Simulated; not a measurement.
# Interaction energy ladder

The pair of C$_{2}$H$_{4}$ (SMILES C=C, atoms 1–6) and Cl$_{2}$ (SMILES ClCl, atoms 7–8), both closed shells, in one local arrangement (a lower one may exist), relaxed at PBE0-D4/def2-TZVP:

```xyz
8
angstrom
C 0.4252 -0.4151 -0.9861
C -0.6569 0.3383 -0.8792
H 1.1129 -0.5420 -0.1570
H 0.6678 -0.9355 -1.9064
H -1.3457 0.4662 -1.7073
H -0.8980 0.8580 0.0417
Cl -0.2223 -0.6806 2.9521
Cl 0.9171 0.9108 2.6424
```

Computed with an electronic-structure code (basis: def2-TZVPPD, with def2-QZVPPD for the basis limit); correlated methods freeze the cores. B3LYP uses VWN-RPA correlation. Extrapolation: Hartree–Fock as exp(−7.88 √X), correlation as X^−2.97. Interaction energies count from these two fragments, frozen as in the pair, with the counterpoise correction; negative means bound.

Problem. What is the interaction energy by CCSD(T) at an estimated basis limit (MP2 extrapolated from triple and quadruple zeta, plus CCSD(T) − MP2 in triple zeta)? (To be estimated.)

Solution. Computed: -1.17 kcal/mol. Hartree–Fock alone gives 0.84 kcal/mol at the basis limit, so without correlation the pair would not bind at this distance. It counts from the two fragments frozen as in the pair.

The same quantity by other methods in triple zeta, and each one's difference from that estimate:
```tsv
method	E_int (kcal/mol)	difference
PBE-D4	-1.29	-0.12
revPBE-D4	-0.93	0.24
BLYP-D4	-0.94	0.22
r2SCAN-D4	-1.05	0.12
B97M-V	-1.08	0.08
PBE0-D4	-1.17	-0.01
B3LYP-D4	-1.09	0.08
HSE06-D4	-1.16	0.00
wB97X-V	-1.17	0.00
wB97M-V	-1.09	0.08
B2PLYP	-0.11	1.05
HF	0.84	2.01
MP2	-1.11	0.06
CCSD	-0.64	0.53
CCSD(T)	-0.90	0.26
```
Differences are method less estimate.

Basis-set superposition shift (counterpoise-corrected less uncorrected): CCSD(T) 0.62; MP2 0.58; HF 0.16; PBE0-D4 0.14; wB97M-V 0.13 kcal/mol.

No T1 diagnostic of these runs exceeds 0.011.

For scale, one of the runs: CCSD(T)/def2-TZVPPD, 244 basis functions, launched by `dft run in.yaml --threads 4 --pin off --events-out ev --progress --plain --max-ram 9574MiB`. Hardware: 4 CPU threads of an AMD EPYC 9R45, shared host. Wall time 34 s; peak host memory 4.6 GiB.
